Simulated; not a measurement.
# Nudged elastic band run: BClH4S

input.yaml

```yaml
crystal:
  periodic: [false, false, false]
  atoms:
    - { symbol: B, position_ang: [0.027926, -0.104388, 0.115336] }
    - { symbol: Cl, position_ang: [-0.611301, 0.556689, 1.711924] }
    - { symbol: H, position_ang: [1.208604, 0.119217, -0.093277] }
    - { symbol: H, position_ang: [-0.73073, 0.024742, -0.830847] }
    - { symbol: S, position_ang: [0.081452, -2.151391, 0.239412] }
    - { symbol: H, position_ang: [-1.163758, -2.393354, 0.761409] }
    - { symbol: H, position_ang: [0.670007, -2.300414, 1.469444] }
basis:
  gaussian: { orbitals: cc-pVDZ }
hamiltonian:
  xc: pbe
neb:
  order_check: false
  images: 7
  f_tol: 0.03
  max_iterations: 60
  final_atoms:
    - { symbol: B, position_ang: [0.19364681, -0.5161309, -0.74727898] }
    - { symbol: Cl, position_ang: [-0.21205674, -0.32636363, 3.54851203] }
    - { symbol: H, position_ang: [1.25778911, 0.05733813, -0.78051305] }
    - { symbol: H, position_ang: [-0.79993117, -0.12477973, -1.31379095] }
    - { symbol: S, position_ang: [0.18025621, -2.0333332, 0.21007218] }
    - { symbol: H, position_ang: [-1.13748447, -2.3783759, 0.05774515] }
    - { symbol: H, position_ang: [-1.975e-05, -0.92725376, 2.39865462] }
  initial_path:
    images:
      - { positions_ang: [[0.027926, -0.104388, 0.115336], [-0.611301, 0.556689, 1.711924], [1.208604, 0.119217, -0.093277], [-0.73073, 0.024742, -0.830847], [0.081452, -2.151391, 0.239412], [-1.163758, -2.393354, 0.761409], [0.670007, -2.300414, 1.469444]] }
      - { positions_ang: [[0.0451042, -0.08536722, 0.07991273], [-0.46493791, 0.43257093, 1.8285604], [1.19528536, 0.05665444, -0.20991125], [-0.77207176, 0.02524599, -0.79316389], [0.05758725, -2.13258898, 0.36504319], [-1.06892968, -2.50995762, 0.53967971], [0.49016253, -2.03545654, 1.56328011]] }
      - { positions_ang: [[0.06228241, -0.06634645, 0.04448946], [-0.31857481, 0.30845286, 1.9451968], [1.18196673, -0.00590812, -0.32654549], [-0.81341353, 0.02574998, -0.75548078], [0.03372249, -2.11378696, 0.49067437], [-0.97410135, -2.62656124, 0.31795042], [0.31031806, -1.77049908, 1.65711621]] }
      - { positions_ang: [[0.07946061, -0.04732567, 0.00906619], [-0.17221172, 0.18433479, 2.06183321], [1.16864809, -0.06847067, -0.44317974], [-0.85475529, 0.02625397, -0.71779767], [0.00985774, -2.09498493, 0.61630556], [-0.87927303, -2.74316486, 0.09622113], [0.13047359, -1.50554163, 1.75095232]] }
      - { positions_ang: [[0.09663882, -0.02830489, -0.02635708], [-0.02584862, 0.06021672, 2.17846961], [1.15532946, -0.13103323, -0.55981399], [-0.89609705, 0.02675796, -0.68011456], [-0.01400702, -2.07618291, 0.74193675], [-0.7844447, -2.85976848, -0.12550815], [-0.04937088, -1.24058417, 1.84478843]] }
      - { positions_ang: [[0.12089081, -0.1502614, -0.20658756], [-0.07240065, -0.03642836, 2.52098021], [1.18094437, -0.08394039, -0.61498875], [-0.87205558, -0.01112646, -0.83853365], [0.03455879, -2.06547048, 0.60897061], [-0.87270464, -2.73942034, -0.07969483], [-0.0370331, -1.16225157, 1.98325497]] }
      - { positions_ang: [[0.14514281, -0.2722179, -0.38681803], [-0.11895268, -0.13307345, 2.86349082], [1.20655928, -0.03684755, -0.67016352], [-0.84801411, -0.04901089, -0.99695275], [0.0831246, -2.05475806, 0.47600447], [-0.96096459, -2.61907219, -0.0338815], [-0.02469532, -1.08391897, 2.12172152]] }
      - { positions_ang: [[0.16939481, -0.3941744, -0.5670485], [-0.16550471, -0.22971854, 3.20600142], [1.2321742, 0.01024529, -0.72533829], [-0.82397264, -0.08689531, -1.15537185], [0.1316904, -2.04404563, 0.34303832], [-1.04922453, -2.49872405, 0.01193182], [-0.01235753, -1.00558636, 2.26018807]] }
      - { positions_ang: [[0.19364681, -0.5161309, -0.74727898], [-0.21205674, -0.32636363, 3.54851203], [1.25778911, 0.05733813, -0.78051305], [-0.79993117, -0.12477973, -1.31379095], [0.18025621, -2.0333332, 0.21007218], [-1.13748447, -2.3783759, 0.05774515], [-1.975e-05, -0.92725376, 2.39865462]] }
```

Launched with:

```bash
$ dft run input.yaml --threads 1 --pin off --max-ram 2048MiB --backend cpu --events-out ev --progress --plain --runs-dir out
```

Output, in part (warnings, iteration lines, the closing report on the highest movable image, with atoms numbered from 0):

```
NEB end point (image 0): max|allowed force component| = 4.956e-3 eV/Å (the criterion of neb.relax_end_points is 1.000e-2)
NEB end point (image 8): max|allowed force component| = 2.055e-2 eV/Å (the criterion of neb.relax_end_points is 1.000e-2)
NEB iter   1: max|band force component| = 9.786e0 eV/Å  barrier→ = 3.2035 eV  barrier← = 2.8977 eV  Δτ_max = 0.1998 Å  (220 SCF iters)
NEB iter   2: max|band force component| = 4.485e0 eV/Å  barrier→ = 1.4476 eV  barrier← = 1.1418 eV  Δτ_max = 0.2000 Å  (215 SCF iters)
NEB iter   3: max|band force component| = 1.774e0 eV/Å  barrier→ = 0.9449 eV  barrier← = 0.6391 eV  Δτ_max = 0.1978 Å  (210 SCF iters)
NEB iter   4: max|band force component| = 9.155e-1 eV/Å  barrier→ = 0.8451 eV  barrier← = 0.5393 eV  Δτ_max = 0.1979 Å  (200 SCF iters)
NEB iter   5: max|band force component| = 6.950e-1 eV/Å  barrier→ = 0.7056 eV  barrier← = 0.3997 eV  Δτ_max = 0.1075 Å  (195 SCF iters)
NEB iter   6: max|band force component| = 3.227e-1 eV/Å  barrier→ = 0.6453 eV  barrier← = 0.3395 eV  CI = image 4  Δτ_max = 0.1379 Å  (189 SCF iters)
NEB iter   7: max|band force component| = 2.223e-1 eV/Å  barrier→ = 0.6327 eV  barrier← = 0.3268 eV  CI = image 4  Δτ_max = 0.0870 Å  (190 SCF iters)
NEB iter   8: max|band force component| = 2.356e-1 eV/Å  barrier→ = 0.6179 eV  barrier← = 0.3120 eV  CI = image 4  Δτ_max = 0.0437 Å  (193 SCF iters)
NEB iter   9: max|band force component| = 1.392e-1 eV/Å  barrier→ = 0.6159 eV  barrier← = 0.3101 eV  CI = image 4  Δτ_max = 0.0437 Å  (191 SCF iters)
NEB iter  10: max|band force component| = 8.961e-2 eV/Å  barrier→ = 0.6155 eV  barrier← = 0.3096 eV  CI = image 4  Δτ_max = 0.0437 Å  (174 SCF iters)
NEB iter  11: max|band force component| = 6.200e-2 eV/Å  barrier→ = 0.6153 eV  barrier← = 0.3095 eV  CI = image 4  Δτ_max = 0.0437 Å  (186 SCF iters)
NEB iter  12: max|band force component| = 1.481e-1 eV/Å  barrier→ = 0.6153 eV  barrier← = 0.3095 eV  CI = image 4  Δτ_max = 0.0218 Å  (176 SCF iters)
NEB iter  13: max|band force component| = 9.481e-2 eV/Å  barrier→ = 0.6153 eV  barrier← = 0.3095 eV  CI = image 4  Δτ_max = 0.0218 Å  (147 SCF iters)
NEB iter  14: max|band force component| = 4.944e-2 eV/Å  barrier→ = 0.6153 eV  barrier← = 0.3095 eV  CI = image 4  Δτ_max = 0.0206 Å  (154 SCF iters)
NEB iter  15: max|band force component| = 5.340e-3 eV/Å  barrier→ = 0.6153 eV  barrier← = 0.3095 eV  CI = image 4  Δτ_max = 0.0000 Å  (316 SCF iters)
Total energy: -24088.47994988 eV, -885.2353103999 hartree
Atom 0 at     0.131364    -0.400324    -0.071276 Å, force     0.000032     0.000050    -0.000186 eV/Å
Atom 1 at    -0.220068     0.198310     2.024785 Å, force     0.000013     0.000057     0.000007 eV/Å
Atom 2 at     1.224859     0.073969    -0.272193 Å, force    -0.000023     0.000002     0.000053 eV/Å
Atom 3 at    -0.869283    -0.030371    -0.636928 Å, force     0.000007    -0.000044     0.000077 eV/Å
Atom 4 at     0.263272    -2.283636     0.314947 Å, force     0.000015     0.000023     0.000032 eV/Å
Atom 5 at    -1.070879    -2.583013     0.256626 Å, force    -0.000039    -0.000019    -0.000028 eV/Å
Atom 6 at     0.022934    -1.223833     1.757442 Å, force    -0.000005    -0.000069     0.000045 eV/Å
Dipole moment:    -0.167264    -0.250267     0.052257 e Å
```

The run converged. A vibrational analysis at the climbing image gives one clearly imaginary mode, 369i cm⁻¹: a first-order saddle point. The orbitals stay closed-shell, which can raise the energy where a bond breaks towards radicals; this wasn't checked here.

Final band (atoms are numbered from 1 in the order of the input):

```
image  path coordinate (Å)  energy (kcal/mol)  B1–Cl2 (Å)  S5–H7 (Å)  Cl2–H7 (Å)
    0                 0.00                0.0        1.84       1.37        3.14
    1                 0.46                0.7        1.85       1.37        2.87
    2                 0.92                2.9        1.86       1.37        2.46
    3                 1.38                8.1        1.95       1.45        1.92
    4                 1.85               14.2        2.21       1.81        1.47
    5                 2.44                9.4        2.83       2.25        1.33
    6                 3.03                7.4        3.43       2.50        1.32
    7                 3.62                7.1        3.90       2.50        1.31
    8                 4.21                7.1        4.32       2.46        1.31
```

Time of the run: 3 min on 1 thread of Arm Neoverse V2, on a shared host, peak memory 0.11 GiB.
